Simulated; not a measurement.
Harmonic frequencies (cm⁻¹) at PBE0-D4/def2-TZVP from the program: 107, 248, 311, 401, 422, 576, 707, 785, 839, 906, 930, 931, 977, 996, 997, 1075, 1116, 1133, 1153, 1177, 1238, 1292, 1307, 1334, 1376, 1380, 1405, 1474, 1483, 1489, 1492, 1698, 3008, 3010, 3036, 3040, 3074, 3079, 3110, 3114, 3192, 3217.

Which molecule is it?
A. `C=CC(=C)CC`
B. `CC1CC=CC1`
C. `C1CC1C1CC1`
D. `CC[C](C)C`•

B.

Wall times of runs on species here: PBE0-D4/def2-TZVP vibrational analysis (4 runs), 90 s to 2.9 min each. They ran on one NVIDIA H100 GPU, with 2 threads of AMD EPYC 7R13. Shared hosts and GPUs; development build.
